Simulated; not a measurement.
A set of cells, compared by their volume per atom.

Cell A: Ti (hcp, P6₃/mmc), 2 atoms in the cell; spin state with PBE: run without spin, k-point mesh 24×24×14 on the run's own vectors.
```
CELL_PARAMETERS angstrom
      2.93889     0.00000     0.00000
     -1.46945     2.54516     0.00000
      0.00000     0.00000     4.65526
ATOMIC_POSITIONS crystal
  Ti 0.33333 0.66667 0.75000
  Ti 0.66667 0.33333 0.25000
```

Cell B: Ti (P6/mmm), 3 atoms in the cell; this is the ω structure, built by hand; spin state with PBE: run without spin, k-point mesh 22×18×18 on the run's own vectors.
```xyz
3
Lattice="0.0000 0.0000 2.8315 4.5820 0.0000 0.0000 -2.2910 3.9681 0.0000" Properties=species:S:1:pos:R:3 pbc="T T T"
Ti     0.0000     0.0000     0.0000
Ti     0.0000     2.6454     1.4157
Ti     2.2910     1.3227     1.4157
```

Cell C: Ti (bcc, Im-3m), 1 atom in the cell; this is the high-temperature β phase, dynamically unstable in a static calculation and held here by symmetry; spin state with PBE: run without spin, k-point mesh 26×26×26 on the run's own vectors.
```xyz
1
Lattice="-1.6298 1.6298 1.6298 1.6298 -1.6298 1.6298 1.6298 1.6298 -1.6298" Properties=species:S:1:pos:R:3 pbc="T T T"
Ti     0.0000     0.0000     0.0000
```

Computed with an electronic-structure code (plane waves, PAW), its PAW set soft_1. Each column's cells are at rest at that level. No structure search was made; lower ones may exist. The meshes named are those of the closing points.

Values (Å³):

```json
[
 {"system": "A", "PBE": "17.41", "r2SCAN (own geometry)": "17.33"},
 {"system": "B", "PBE": "17.16", "r2SCAN (own geometry)": "17.03"},
 {"system": "C", "PBE": "17.32", "r2SCAN (own geometry)": "17.27"}
]
```

With PBE the value is lowest for B and highest for A. With r2SCAN (own geometry) the value is lowest for B and highest for A.

The program is an electronic-structure code.
